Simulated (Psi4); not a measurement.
**C2H5O− (ethanolate) at PBE/cc-pVDZ-DK (sfX2C, sweep point 1)**

Aim: the energy change on altering one bond length of C2H5O− (ethanolate) at PBE/cc-pVDZ-DK (sfX2C, sweep point 1), from 2 runs. 

The results are computed with Psi4 1.11.

### Step 1. The system as given

C2H5O−: 8 atoms, total charge -1, spin state singlet. As SMILES, `CC[O-]`. Geometry: relaxed at GFN2-xTB.

Bond lengths: C1–C2 1.579 Å, C2–O3 1.295 Å, C1–H4 1.094 Å, C1–H5 1.090 Å, C1–H6 1.090 Å, C2–H7 1.162 Å, C2–H8 1.162 Å. Some angles: C1–C2–O3 116.1°, C1–C2–H7 103.6°, C1–C2–H8 103.6°, O3–C2–H7 114.7°, O3–C2–H8 114.7°, C2–C1–H4 111.2°, C2–C1–H5 109.6°, C2–C1–H6 109.6°, H7–C2–H8 102.5°, H4–C1–H5 109.1°.

### Step 2. The energy at PBE/cc-pVDZ-DK (sfX2C, sweep point 1)

The input, c2h5o.in:

```
memory 1.6 GB

molecule geom {
  -1 1
  C     -0.446280     0.594230    -0.263520
  C      0.477670    -0.570660     0.267650
  O      1.695330    -0.242880     0.563060
  H     -1.454700     0.230950    -0.482150
  H     -0.015560     1.016440    -1.170930
  H     -0.506470     1.382800     0.486080
  H      0.380600    -1.390740    -0.549500
  H     -0.130580    -1.020160     1.149300
  symmetry c1
}

set basis cc-pVDZ-DK
set puream true
set scf_type pk
set dft_radial_points 99
set dft_spherical_points 590
set relativistic x2c

energy_value = energy("pbe")
```

On the command line:

```bash
psi4 -n 1 c2h5o.in c2h5o.out
```

c2h5o.out:

```text
Psi4 1.11 release

Relativistic analytic gradients are not implemented yet, re-routing to finite differences.

   => Loading Basis Set <=

    Name: CC-PVDZ-DK
    Role: ORBITAL
    Keyword: BASIS

         ---------------------------------------------------------
                                   SCF
                              RKS Reference
                        1 Threads,   1525 MiB Core
         ---------------------------------------------------------

  ==> Geometry <==

    Molecular point group: c1
    Full point group: C1

    Geometry (in Angstrom), charge = -1, multiplicity = 1:

       Center              X                  Y                   Z               Mass
    ------------   -----------------  -----------------  -----------------  -----------------
         C           -1.018138913080     0.669306518295    -0.451911232693    12.000000000000
         C           -0.094188913080    -0.495583481705     0.079258767307    12.000000000000
         O            1.123471086920    -0.167803481705     0.374668767307    15.994914619570
         H           -2.026558913080     0.306026518295    -0.670541232693     1.007825032230
         H           -0.587418913080     1.091516518295    -1.359321232693     1.007825032230
         H           -1.078328913080     1.457876518295     0.297688767307     1.007825032230
         H           -0.191258913080    -1.315663481705    -0.737891232693     1.007825032230
         H           -0.702438913080    -0.945083481705     0.960908767307     1.007825032230

  Running in c1 symmetry.

  Rotational constants: A =      1.32165  B =      0.31861  C =      0.28471 [cm^-1]
  Rotational constants: A =  39622.10616  B =   9551.58524  C =   8535.38120 [MHz]
  Nuclear repulsion =   74.340914379972546

  Charge       = -1
  Multiplicity = 1
  Electrons    = 26
  Nalpha       = 13
  Nbeta        = 13

  ==> Algorithm <==

  SCF Algorithm Type is PK.
  DIIS enabled.
  MOM disabled.
  Fractional occupation disabled.
  Guess Type is SAD.
  Energy threshold   = 1.00e-06
  Density threshold  = 1.00e-06
  Integral threshold = 1.00e-12

  ==> Primary Basis <==

  Basis Set: CC-PVDZ-DK
    Blend: CC-PVDZ-DK
    Number of shells: 33
    Number of basis functions: 67
    Number of Cartesian functions: 70
    Spherical Harmonics?: true
    Max angular momentum: 2

  ==> DFT Potential <==

   => LibXC <=

    Version 7.1.2

   => Composite Functional: PBE <=

    PBE GGA Exchange-Correlation Functional

    Deriv               =              1
    GGA                 =           TRUE
    Meta                =          FALSE

    Exchange Hybrid     =          FALSE
    MP2 Hybrid          =          FALSE

   => Exchange Functionals <=

    1.0000     XC_GGA_X_PBE

   => Correlation Functionals <=

    1.0000     XC_GGA_C_PBE

   => LibXC Density Thresholds  <==

    XC_GGA_C_PBE:  1.00E-12
    XC_GGA_X_PBE:  1.00E-15

   => Molecular Quadrature <=

    Radial Scheme          =       TREUTLER
    Pruning Scheme         =           NONE
    Nuclear Scheme         =       TREUTLER

    Blocking Scheme        =         OCTREE
    BS radius alpha        =              1
    Pruning alpha          =              1
    Radial Points          =             99
    Spherical Points       =            590
    Total Points           =         442886
    Total Blocks           =           3177
    Max Points             =            256
    Max Functions          =             67
    Weights Tolerance      =       1.00E-15

   => Loading Basis Set <=

    Name: (CC-PVDZ-DK AUX)
    Role: DECON
    Keyword: BASIS_RELATIVISTIC

  ==> Integral Setup <==

  Using in-core PK algorithm.
   Calculation information:
      Number of atoms:                   8
      Number of AO shells:              33
      Number of primitives:             91
      Number of atomic orbitals:        70
      Number of basis functions:        67

      Integral cutoff                 1.00e-12
      Number of threads:                 1

  Performing in-core PK
  Using 5191562 doubles for integral storage.
  We computed 157543 shell quartets total.
  Whereas there are 157641 unique shell quartets.

  ==> DiskJK: Disk-Based J/K Matrices <==

    J tasked:                  Yes
    K tasked:                   No
    wK tasked:                  No
    Memory [MiB]:              321
    Schwarz Cutoff:          1E-12

  Cached 100.0% of DFT collocation blocks in 0.803 [GiB].

 OEINTS: Using relativistic (X2C) overlap, kinetic, and potential integrals.
         ------------------------------------------------------------
         Spin-Free X2C Integrals at the One-Electron Level (SFX2C-1e)
         ------------------------------------------------------------

  ==> X2C Options <==

    Computational Basis: CC-PVDZ-DK
    X2C Basis: (CC-PVDZ-DK AUX)
    The X2C Hamiltonian will be computed in the X2C Basis

    Comparing only 67 out of 113 elements of H_Dirac

    The 1-norm of |H_X2C - H_Dirac| is: 24.107291385438

    WARNING: The X2C and Dirac Hamiltonians have substatially different eigenvalues!
             This is probably caused by the recontraction of the basis set.

  Minimum eigenvalue in the overlap matrix is 7.0721533455E-03.
  Reciprocal condition number of the overlap matrix is 1.3248433222E-03.
    Using symmetric orthogonalization.

  ==> Pre-Iterations <==

  SCF Guess: Superposition of Atomic Densities via on-the-fly atomic UHF (no occupation information).

   -------------------------
    Irrep   Nso     Nmo
   -------------------------
     A         67      67
   -------------------------
    Total      67      67
   -------------------------

  ==> Iterations <==

                        Total Energy        Delta E     RMS |[F,P]|

   @RKS iter SAD:  -153.76931604024588   -1.53769e+02   0.00000e+00
   @RKS iter   1:  -153.71726269339905    5.20533e-02   1.55662e-02 DIIS/ADIIS
   @RKS iter   2:  -148.50278293076263    5.21448e+00   3.81690e-02 DIIS/ADIIS
   @RKS iter   3:  -154.00002887595392   -5.49725e+00   1.08396e-02 DIIS/ADIIS
   @RKS iter   4:  -154.23838891446837   -2.38360e-01   5.47569e-03 DIIS/ADIIS
   @RKS iter   5:  -154.29242063210359   -5.40317e-02   7.86578e-04 DIIS/ADIIS
   @RKS iter   6:  -154.29334401050579   -9.23378e-04   4.66142e-04 DIIS/ADIIS
   @RKS iter   7:  -154.29377132845477   -4.27318e-04   6.25341e-05 DIIS
   @RKS iter   8:  -154.29378022648919   -8.89803e-06   1.12990e-05 DIIS
   @RKS iter   9:  -154.29378058747341   -3.60984e-07   1.30141e-06 DIIS
   @RKS iter  10:  -154.29378059179820   -4.32479e-09   5.18442e-07 DIIS
  Energy and wave function converged.

  ==> Post-Iterations <==

   Electrons on quadrature grid:
      Ntotal   =   26.0000002863 ; deviation = 2.863e-07

    Orbital Energies [Eh]
    ---------------------

    Doubly Occupied:

       1A    -18.415935     2A     -9.696387     3A     -9.676526
       4A     -0.598119     5A     -0.429396     6A     -0.277531
       7A     -0.171441     8A     -0.155637     9A     -0.100263
      10A     -0.085827    11A     -0.049646    12A      0.100175
      13A      0.106332

    Virtual:

      14A      0.238278    15A      0.274114    16A      0.286089
      17A      0.294749    18A      0.335818    19A      0.407723
      20A      0.442623    21A      0.593692    22A      0.630420
      23A      0.655047    24A      0.726362    25A      0.733355
      26A      0.775954    27A      0.781300    28A      0.808010
      29A      0.829124    30A      0.831949    31A      0.845927
      32A      1.058963    33A      1.089969    34A      1.108492
      35A      1.165055    36A      1.303503    37A      1.303689
      38A      1.394852    39A      1.443220    40A      1.495270
      41A      1.553923    42A      1.685984    43A      1.710082
      44A      1.757857    45A      1.773522    46A      1.811051
      47A      1.831507    48A      1.841877    49A      1.842324
      50A      1.923004    51A      2.019750    52A      2.033003
      53A      2.123036    54A      2.174029    55A      2.320462
      56A      2.335946    57A      2.396284    58A      2.496179
      59A      2.550720    60A      2.564872    61A      2.609480
      62A      2.656208    63A      2.947648    64A      2.973864
      65A      3.346216    66A      3.362168    67A      3.550161

    Final Occupation by Irrep:
              A
    DOCC [    13 ]
    NA   [    13 ]
    NB   [    13 ]

  @RKS Final Energy:  -154.29378059179820

   => Energetics <=

    Nuclear Repulsion Energy =             74.3409143799725456
    One-Electron Energy =                -363.0974945808612802
    Two-Electron Energy =                 155.8377861409072977
    DFT Exchange-Correlation Energy =     -21.3749865318167807
    Empirical Dispersion Energy =           0.0000000000000000
    VV10 Nonlocal Energy =                  0.0000000000000000
    Total Energy =                       -154.2937805917981962

Computation Completed

Properties will be evaluated at   0.000000,   0.000000,   0.000000 [a0]

Properties computed using the SCF density matrix

 Multipole Moments:

 ------------------------------------------------------------------------------------
     Multipole            Electronic (a.u.)      Nuclear  (a.u.)        Total (a.u.)
 ------------------------------------------------------------------------------------

 L = 1.  Multiply by 2.5417464519 to convert [e a0] to [Debye]
 Dipole X            :          3.6638999           -4.2938410           -0.6299411
 Dipole Y            :         -0.1537409            0.5566811            0.4029402
 Dipole Z            :          1.1348970           -1.4129876           -0.2780905
 Magnitude           :                                                    0.7978226

 ------------------------------------------------------------------------------------

	total time  =          8 seconds =       0.13 minutes

    Psi4 run time: 0:00:07.87
```

Run time: 8.7 s. Hardware: 1 thread of Intel Xeon 6975P-C (Granite Rapids), shared host; peak memory 1.1 GiB.

(Part 1 of 2 ends here.)
